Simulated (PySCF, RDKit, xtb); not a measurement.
# SiHSF: a search for the lowest isomer, part 3 of 3

Only the formula SiHSF is given. Aim: find the structure of lowest free energy at 298.15 K, then its properties.

xtb, the unnamed code and PySCF; isolated molecules. The steps go on from the part before.

## Step 14: NMR shieldings (GIAO PBE0/pcSseg-1)

An in-house driver calls PySCF's response routines at GIAO PBE0/pcSseg-1; it has no typed input.

The program printed:

```text
coarse grid: 4960 points
cycle   1  E = -787.6904020041  dE =  2.616e-01  |g| = 5.983e-01  |ddm| = 2.004e+00
cycle   2  E = -787.5177891506  dE =  1.726e-01  |g| = 1.041e+00  |ddm| = 1.527e+00
cycle   3  E = -787.7725322614  dE = -2.547e-01  |g| = 9.172e-02  |ddm| = 1.083e+00
cycle   4  E = -787.7740043707  dE = -1.472e-03  |g| = 5.181e-02  |ddm| = 1.485e-01
cycle   5  E = -787.7747478502  dE = -7.435e-04  |g| = 4.955e-03  |ddm| = 5.576e-02
cycle   6  E = -787.7747541258  dE = -6.276e-06  |g| = 1.141e-03  |ddm| = 6.377e-03
final grid: 40648 points
cycle   7  E = -787.7986605966  dE = -8.742e-06  |g| = 4.539e-03  |ddm| = 1.309e-02
cycle   8  E = -787.7986511682  dE =  9.428e-06  |g| = 7.046e-03  |ddm| = 1.281e-02
cycle   9  E = -787.7986656960  dE = -1.453e-05  |g| = 8.443e-04  |ddm| = 8.837e-03
cycle  10  E = -787.7986659134  dE = -2.174e-07  |g| = 7.014e-05  |ddm| = 9.494e-04
cycle  11  E = -787.7986659149  dE = -1.507e-09  |g| = 3.151e-05  |ddm| = 1.151e-04
cycle  12  E = -787.7986659151  dE = -2.012e-10  |g| = 1.313e-05  |ddm| = 3.356e-05
converged SCF energy = -787.7986659151

GIAO shielding tensors (ppm)
atom      isotropic    diamagn.    paramagn.     s11        s22        s33       span
  0 F      216.806     471.243    -254.438     77.053    265.379    307.985    230.932
  1 S      448.050    1058.385    -610.335     18.787    650.188    675.174    656.388
  2 Si     262.971     879.395    -616.424    -48.172    241.207    595.877    644.049
  3 H       24.853      27.229      -2.376     20.086     21.529     32.944     12.858
```

Wall time 2.4 s (2 threads of Arm Neoverse V1, shared host); peak memory 0.23 GiB.

Isotropic shieldings, averaged over atoms that the bond graph makes equivalent (absolute, not shifts):

| atoms | shielding (ppm) |
| --- | --- |
| F1 | 216.8 |
| S2 | 448.0 |
| Si3 | 263.0 |
| H4 | 24.85 |

## Step 15: The cation at the same geometry (PBE0/def2-TZVPD)

The input, run.py:

```python
from pyscf import gto, dft

molecule = gto.M(
    atom=[
    ('F', (-1.460750, 0.461576, -0.014684)),
    ('S', (1.516336, 0.772416, 1.003232)),
    ('Si', (-0.180901, -0.115977, 0.777818)),
    ('H', (-0.631170, -1.441294, 1.259683)),
],
    verbose=3,
    charge=1,
    spin=1,
    basis='def2-tzvpd',
    max_memory=3720,
)

mf = dft.UKS(molecule, xc='pbe0')
mf = mf.density_fit(auxbasis='def2-universal-jkfit')
mf.conv_tol = 1e-09
mf.max_cycle = 100
mf.grids.level = 3
mf.kernel()
if not mf.converged:
    mf = mf.newton().run(mf.mo_coeff, mf.mo_occ)
for _ in range(3):
    mo, _, stable, _ = mf.stability(return_status=True)
    if stable:
        break
    mf.kernel(mf.make_rdm1(mo, mf.mo_occ))

e_final = mf.e_tot
print('Final energy', e_final)
```

Command:

```bash
$ OMP_NUM_THREADS=2 python run.py
```

The program printed:

```text
<dir> SyntaxWarning: invalid escape sequence '\W'
  S = {(paw_set(r)[0], bool(re.search(r"spin_orbit\W+true|paw_fr", str((r.get("files") or {}).get("input") or "")) or re.search("(?i)spin.orbit\W+(value\W+)?(true|yes)|value\W+spin-orbit", json.dumps(r.get("inputs"), default=str)))) for r in records}

WARN: HOMO -0.321661649918607 >= LUMO -0.321661649918605

converged SCF energy = -787.539822989543  <S^2> = 0.75573642  2S+1 = 2.0057282
<class 'pyscf.df.df_jk.DFUKS'> wavefunction is stable in the internal stability analysis
Final energy -787.5398229895434
```

Wall time 78 s (2 threads of Arm Neoverse V1, shared host); peak memory 0.55 GiB.

## Step 16: The anion at the same geometry (PBE0/def2-TZVPD)

Changes to run.py since step 15:

```diff
@@ -2,3 +2,3 @@
 
-molecule = gto.M(
+mol = gto.M(
     atom=[
@@ -10,5 +10,5 @@
     verbose=3,
-    charge=1,
+    basis='def2-tzvpd',
+    charge=-1,
     spin=1,
-    basis='def2-tzvpd',
     max_memory=3720,
@@ -16,7 +16,7 @@
 
-mf = dft.UKS(molecule, xc='pbe0')
+mf = dft.UKS(mol, xc='pbe0')
 mf = mf.density_fit(auxbasis='def2-universal-jkfit')
-mf.conv_tol = 1e-09
 mf.max_cycle = 100
 mf.grids.level = 3
+mf.conv_tol = 1e-09
 mf.kernel()
@@ -30,3 +30,3 @@
 
-e_final = mf.e_tot
-print('Final energy', e_final)
+e_tot = mf.e_tot
+print('Final energy', e_tot)
```

Command:

```bash
$ OMP_NUM_THREADS=2 python run.py
```

The program printed:

```text
<dir> SyntaxWarning: invalid escape sequence '\W'
  S = {(paw_set(r)[0], bool(re.search(r"spin_orbit\W+true|paw_fr", str((r.get("files") or {}).get("input") or "")) or re.search("(?i)spin.orbit\W+(value\W+)?(true|yes)|value\W+spin-orbit", json.dumps(r.get("inputs"), default=str)))) for r in records}

WARN: HOMO -0.0976251767058296 >= LUMO -0.0976251767058321

converged SCF energy = -787.924904324023  <S^2> = 0.7568748  2S+1 = 2.006863
<class 'pyscf.df.df_jk.DFUKS'> wavefunction is stable in the internal stability analysis
Final energy -787.924904324023
```

Run time: 73 s. Hardware: 2 threads of Arm Neoverse V1, shared host; peak memory 0.55 GiB.

## Step 17: The triplet at the same geometry (PBE0/def2-TZVPD)

The input, calc.py:

```python
from pyscf import gto, dft

molecule = gto.M(
    atom=[
    ('F', (-1.460750, 0.461576, -0.014684)),
    ('S', (1.516336, 0.772416, 1.003232)),
    ('Si', (-0.180901, -0.115977, 0.777818)),
    ('H', (-0.631170, -1.441294, 1.259683)),
],
    max_memory=3720,
    spin=2,
    basis='def2-tzvpd',
    verbose=3,
    charge=0,
)

calc0 = dft.UKS(molecule, xc='pbe0')
calc0 = calc0.density_fit(auxbasis='def2-universal-jkfit')
calc0.grids.level = 3
calc0.conv_tol = 1e-09
calc0.max_cycle = 100
calc0.kernel()
if not calc0.converged:
    calc0 = calc0.newton().run(calc0.mo_coeff, calc0.mo_occ)
for _ in range(3):
    mo, _, stable, _ = calc0.stability(return_status=True)
    if stable:
        break
    calc0.kernel(calc0.make_rdm1(mo, calc0.mo_occ))

etot = calc0.e_tot
print('E(%s) = %.9f' % ('PBE0', etot))
```

Command:

```bash
$ OMP_NUM_THREADS=2 python calc.py
```

The program printed:

```text
<dir> SyntaxWarning: invalid escape sequence '\W'
  S = {(paw_set(r)[0], bool(re.search(r"spin_orbit\W+true|paw_fr", str((r.get("files") or {}).get("input") or "")) or re.search("(?i)spin.orbit\W+(value\W+)?(true|yes)|value\W+spin-orbit", json.dumps(r.get("inputs"), default=str)))) for r in records}

WARN: HOMO -0.0976251767058296 >= LUMO -0.321661649918605

WARN: HOMO -0.157019480306587 >= LUMO -0.24585698183954

WARN: HOMO -0.157900482989632 >= LUMO -0.229829066860418

WARN: HOMO -0.156234671215515 >= LUMO -0.226173384254878

WARN: HOMO -0.157923635027757 >= LUMO -0.222402383598848

WARN: HOMO -0.157726457152464 >= LUMO -0.222666326918826

WARN: HOMO -0.157876049617428 >= LUMO -0.222320048752081

WARN: HOMO -0.157829161663244 >= LUMO -0.222311318765875

WARN: HOMO -0.157861747680826 >= LUMO -0.222340373866714

WARN: HOMO -0.157855438629625 >= LUMO -0.222336740223696

WARN: HOMO -0.15784992858633 >= LUMO -0.222332812556871

WARN: HOMO -0.157853166704868 >= LUMO -0.222338954717799

WARN: HOMO -0.157852289027446 >= LUMO -0.222337217627924

WARN: HOMO -0.157851519654102 >= LUMO -0.222335820973427

WARN: HOMO -0.157851859147101 >= LUMO -0.222336274999122

converged SCF energy = -787.77760466411  <S^2> = 2.0103837  2S+1 = 3.0069145
<class 'pyscf.df.df_jk.DFUKS'> wavefunction has an internal instability

WARN: HOMO -0.169465490841461 >= LUMO -0.218930707364208

WARN: HOMO -0.165132748094209 >= LUMO -0.2201476498673

WARN: HOMO -0.167330317255804 >= LUMO -0.220840685294164

WARN: HOMO -0.167127357243743 >= LUMO -0.221169495681337

WARN: HOMO -0.166856919945516 >= LUMO -0.221216322555577

WARN: HOMO -0.166818485422354 >= LUMO -0.221201484658522

WARN: HOMO -0.1667493358228 >= LUMO -0.221332104923363

WARN: HOMO -0.166561452195495 >= LUMO -0.221249149783361

WARN: HOMO -0.166359229777342 >= LUMO -0.221230773371985

WARN: HOMO -0.166688428119883 >= LUMO -0.221191401740214

WARN: HOMO -0.164590169258631 >= LUMO -0.219680745444805

WARN: HOMO -0.164064781903804 >= LUMO -0.218944886876514

WARN: HOMO -0.16436734472201 >= LUMO -0.220001384687905

WARN: HOMO -0.164082970196276 >= LUMO -0.220428150803244

WARN: HOMO -0.163156823787105 >= LUMO -0.219279265193393

WARN: HOMO -0.163100407445043 >= LUMO -0.220196286662798

WARN: HOMO -0.161835890356869 >= LUMO -0.218846186515194

WARN: HOMO -0.16182794849712 >= LUMO -0.218879536474205

WARN: HOMO -0.162727294678348 >= LUMO -0.221993978690847

WARN: HOMO -0.161933238443154 >= LUMO -0.221055979326067

WARN: HOMO -0.161434593618708 >= LUMO -0.220444297044949

WARN: HOMO -0.161161333938182 >= LUMO -0.221196553404326

WARN: HOMO -0.160709973273413 >= LUMO -0.22133246724195

WARN: HOMO -0.160768009565871 >= LUMO -0.221702237752083

WARN: HOMO -0.160450730054507 >= LUMO -0.221377081314444

WARN: HOMO -0.160504942498903 >= LUMO -0.221537751890281

WARN: HOMO -0.160408559344901 >= LUMO -0.221733891342552

WARN: HOMO -0.160347263642493 >= LUMO -0.221786003068601

WARN: HOMO -0.160326685549819 >= LUMO -0.221789292767255

WARN: HOMO -0.160325756842468 >= LUMO -0.221781838976369

converged SCF energy = -787.777649327176  <S^2> = 2.0108753  2S+1 = 3.0072415
<class 'pyscf.df.df_jk.DFUKS'> wavefunction is stable in the internal stability analysis
E(PBE0) = -787.777649327
```

Wall time 2.7 min (2 threads of Arm Neoverse V1, shared host); peak memory 0.56 GiB.

## Step 18: Stability of the closed-shell solution (PBE0/def2-SVP)

The input, input.py:

```python
# F[SiH]=S
from pyscf import gto, dft

mol = gto.M(
    atom=[
    ('F', (-1.460750, 0.461576, -0.014684)),
    ('S', (1.516336, 0.772416, 1.003232)),
    ('Si', (-0.180901, -0.115977, 0.777818)),
    ('H', (-0.631170, -1.441294, 1.259683)),
],
    basis='def2-svp',
    verbose=3,
    max_memory=3720,
)

mf = dft.RKS(mol, xc='pbe0')
mf = mf.density_fit(auxbasis='def2-universal-jkfit')
mf.grids.level = 3
mf.max_cycle = 100
mf.kernel()
if not mf.converged:
    mf = mf.newton().run(mf.mo_coeff, mf.mo_occ)

e_tot = mf.e_tot
print('E = %.10f Eh' % e_tot)
mo_i, mo_e, stable_i, stable_e = mf.stability(internal=True, external=True, return_status=True)
print('stable: internal', stable_i, 'external', stable_e)
```

Command:

```bash
$ OMP_NUM_THREADS=2 python input.py
```

The program printed:

```text
<dir> SyntaxWarning: invalid escape sequence '\W'
  S = {(paw_set(r)[0], bool(re.search(r"spin_orbit\W+true|paw_fr", str((r.get("files") or {}).get("input") or "")) or re.search("(?i)spin.orbit\W+(value\W+)?(true|yes)|value\W+spin-orbit", json.dumps(r.get("inputs"), default=str)))) for r in records}
converged SCF energy = -787.537107098695
E = -787.5371070987 Eh
<class 'pyscf.df.df_jk.DFRKS'> wavefunction is stable in the internal stability analysis
<class 'pyscf.df.df_jk.DFRKS'> wavefunction is stable in the real -> complex stability analysis
<class 'pyscf.df.df_jk.DFRKS'> wavefunction is stable in the RHF/RKS -> UHF/UKS stability analysis
stable: internal True external True
```

Wall time 12 s (2 threads of Arm Neoverse V1, shared host); peak memory 0.33 GiB.

## Step 19: Results

What follows sums up all 3 parts.

| quantity | value |
| --- | --- |
| lowest structure found | F[SiH]=S, singlet |
| next finalist | [F][Si][SH] ‡, singlet, 6.9 kcal/mol higher in G |
| share at equilibrium, among the finalists | 100.0 % |
| funnel | 16 starts, 5 minima at GFN2-xTB from these starts (7 with those found later), 6 screening runs, 3 relaxed, 3 ranked |
| lowest excitation (TD-PBE0/def2-SVPD) | 3.93 eV (f = 0.000) |
| strongest of the states computed, same level | 7.57 eV (f = 0.060) |
| lowest triplet excitation, same level, Tamm-Dancoff | 3.61 eV |

**Reading.** The lowest structure found is `F[SiH]=S`. Among the finalists first place is clear (6.9 kcal/mol); structures outside the list aren't covered. GFN2-xTB, r2SCAN-D4/def2-SVP, PBE0-D4/def2-SVP, HF/def2-TZVP and MP2/def2-TZVP already put its bonding pattern lowest among the structures in one piece; HF/STO-3G favours the singlet [F][Si][SH] ‡. The search is not exhaustive (a finite list of starts, one conformer a finalist), so a lower isomer can't be ruled out.

‡ marks the bonded skeleton alone, with all bonds drawn single: no Lewis structure was assigned that passes a check against the bond lengths.
